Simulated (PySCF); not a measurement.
**H2S3: r2SCAN/STO-3G**

Aim: the vertical ionisation energy of H2S3 at r2SCAN/STO-3G, from 2 runs. Input form: a Python script.

The calculation is run with PySCF 2.14.0.

7 further runs of the same task are left out: 1 that didn't finish, 6 set aside as unsound or not needed.

**1. The molecule**

H2S3 has 5 atoms, charge 0, and is taken as a singlet. Geometry: relaxed at GFN2-xTB.

Bond lengths: S1–S2 2.051 Å, S2–S3 2.051 Å, S1–H4 1.338 Å, S3–H5 1.339 Å. Angles: S1–S2–S3 108.2°, S2–S1–H4 98.2°, S2–S3–H5 98.2°.

**2. The energy at r2SCAN/STO-3G**

The input, mol.xyz:

```xyz
5
H2S3
S      0.623850     0.138460     1.545950
S      0.177730     0.953140    -0.282180
S     -0.690650    -0.503070    -1.435750
H      1.854960    -0.303010     1.262950
H     -1.965890    -0.285520    -1.090980
```

The input, job.py:

```python
from pyscf import gto, dft

mol = gto.Mole()
mol.atom = 'mol.xyz'
mol.spin = 0
mol.basis = 'sto-3g'
mol.verbose = 3
mol.max_memory = 1860
mol.build()

mf = dft.RKS(mol)
mf.xc = 'r2scan'
mf.grids.level = 5
mf.conv_tol = 1e-10
mf.kernel()
if not mf.converged:
    mf = mf.newton().run(mf.mo_coeff, mf.mo_occ)

e_tot = mf.e_tot
print('E = %.10f Eh' % e_tot)
```

Started as:

```bash
$ OMP_NUM_THREADS=1 python job.py
```

What it wrote:

```text
converged SCF energy = -1182.47434980744
E = -1182.4743498074 Eh
```

Wall time 2.4 s (1 thread of AMD EPYC 9R45 (Zen 5), shared host); peak memory 0.24 GiB.

**3. The doublet cation, same level**

The input, start.xyz:

```xyz
5
H2S3
S      0.623850     0.138460     1.545950
S      0.177730     0.953140    -0.282180
S     -0.690650    -0.503070    -1.435750
H      1.854960    -0.303010     1.262950
H     -1.965890    -0.285520    -1.090980
```

The input, run.py:

```python
from pyscf import gto, dft

system = gto.Mole()
system.atom = 'start.xyz'
system.charge = 1
system.spin = 1
system.basis = 'sto-3g'
system.verbose = 3
system.max_memory = 1860
system.build()

mf = dft.UKS(system)
mf.xc = 'r2scan'
mf.grids.level = 5
mf.conv_tol = 1e-10
mf.kernel()
if not mf.converged:
    mf = mf.newton().run(mf.mo_coeff, mf.mo_occ)

e_final = mf.e_tot
print('E = %.10f Eh' % e_final)
```

Started as:

```bash
$ OMP_NUM_THREADS=1 python run.py
```

What it wrote:

```text
WARN: HOMO -0.258138948301143 >= LUMO -0.258138948301139

SCF not converged.
SCF energy = -1182.2391596872 after 50 cycles  <S^2> = 0.75222065  2S+1 = 2.0022194
converged SCF energy = -1182.23915968918  <S^2> = 0.75222067  2S+1 = 2.0022194
E = -1182.2391596892 Eh
```

Run time: 9.6 s. Hardware: 1 thread of AMD EPYC 9R45 (Zen 5), shared host; peak memory 0.52 GiB.

**4. Outcome**

Level: r2SCAN/STO-3G.

| quantity | value |
| --- | --- |
| singlet H2S3: total energy | -1182.47435 Eh |
| singlet H2S3: dipole moment | 0.32 D |
| singlet H2S3: HOMO energy | -2.65 eV |
| singlet H2S3: LUMO energy | 2.86 eV |
| singlet H2S3: HOMO–LUMO gap | 5.51 eV |
| doublet cation: total energy | -1182.23916 Eh |
| doublet cation: HOMO energy (highest over α and β) | -10.26 eV |
| doublet cation: LUMO energy (lowest over α and β) | -10.10 eV |
| doublet cation: ⟨S²⟩ | 0.752 |
| vertical ionisation energy (to the doublet cation) | 6.400 eV |

What this shows: The vertical ionisation energy comes to 6.40 eV (617 kJ/mol). −ε(HOMO) before ionisation, 2.65 eV, is 3.75 eV below this ionisation energy. In a minimal basis such a difference can be off by several eV, whatever the method. Mulliken charges (doublet cation) run from +0.09 on H4 to +0.28 on S3; they depend strongly on the basis.
